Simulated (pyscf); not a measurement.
Elementary routes open to H₂C=C=CH₂ + HBr in the gas phase (singlet surface):
A. H₂C=C(CH₃)–Br (Br–H broken; C–H, Br–C formed)
B. HC≡C–CH₃ + HBr (C–H, Br–H broken; C–H, Br–H formed)

Optimised with ωB97X-D3(BJ)/def2-SVP in PySCF. MP2 and CC: frozen core, UHF for open shells. ΔMP2 is the change of the MP2 total energy from the triple- to the quadruple-zeta basis.

Question: Rank the routes by free-energy barrier at 600 K, lowest first, for CCSD(T)/def2-TZVPP + ΔMP2(QZVPP) energies (ideal gas, 1 atm, RRHO with modes under 100 cm⁻¹ raised to 100, one conformer, R ln 2 for chiral ones without a mode under 150 cm⁻¹).

Answer: B (195.1 kJ/mol), A (223.3 kJ/mol)

Route B is the fastest of these, ahead of the next by 28.2 kJ/mol. The most stable products are those of A (ΔG = -37.7 kJ/mol), whose barrier is 28.2 kJ/mol higher: the kinetic and the thermodynamic product differ. At 1200 K B is still the fastest. A: On the product side the descent stops at 2-bromopropene that is not fully relaxed (it has only one distinct conformer), 10.4 kJ/mol over the lowest minimum found and 278.8 kJ/mol under the saddle at ωB97X-D3(BJ)/def2-TZVP. B: On the product side the descent ends in a complex, 17.9 kJ/mol under the separated species and 133.9 kJ/mol under the saddle at ωB97X-D3(BJ)/def2-TZVP. Only these routes are compared; each barrier is that of the saddle found, and lower ones may exist. The CCSD(T) − MP2 part came from the unnamed code, without density fitting, on the same reference. The frozen core leaves the outer d or s,p core shells of the metals and heavy elements correlated in the MP2 and CC values, and def2-TZVPP describes them poorly, which can shift differences by a few kcal/mol. Elements up to Kr have no core potential and no relativistic terms here.
